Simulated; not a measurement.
# Surface energy of the (110) face of bcc Ta at several levels of theory

No measured value is used here.

```json
[
 {"level (code)": "LDA", "value (J/m²)": "2.67"},
 {"level (code)": "PBE", "value (J/m²)": "2.37"},
 {"level (code)": "PBEsol", "value (J/m²)": "2.60"},
 {"level (code)": "r²SCAN", "value (J/m²)": "2.58"},
 {"level (code)": "HSE06", "value (J/m²)": "2.63"}
]
```

Density-functional levels without +SOC have no spin–orbit coupling. Computed faces are unreconstructed. HSE06: exact exchange on metals is sensitive to the k mesh and can open a false gap. Values are at the level's own equilibrium cell; HSE06 at the r²SCAN cell. The program's density-functional and Hartree–Fock values are scalar-relativistic unless marked +SOC, with PAW data made under PBE.

The program is a code for electronic structure.
